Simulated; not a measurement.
Atom: magnesium atom, Mg, net charge 0, singlet state.

Quantity: triplet-singlet gap (E(triplet) - E(singlet); each state is the SCF solution reached for its spin), in kcal/mol. Correlated levels leave the core frozen unless marked. UHF or UKS for open shells. No spin-orbit coupling. No relativistic terms. Basis-set limits of correlation are two-point, X^-3; Hartree-Fock from the larger set.

CCSD(T)/CBS(def2-TZVPPD,def2-QZVPPD) gives 60.1 kcal/mol.

Q: Another calculation gave 63.6 kcal/mol. Which level was it?
A. SVWN5/def2-TZVPD
B. PBE/def2-TZVPD
C. wB97M-V/def2-TZVPD
D. r2SCAN/def2-TZVPD

A: A, SVWN5/def2-TZVPD. The others give 60.6 (PBE), 54.7 (r2SCAN), 70.7 (wB97M-V) kcal/mol.
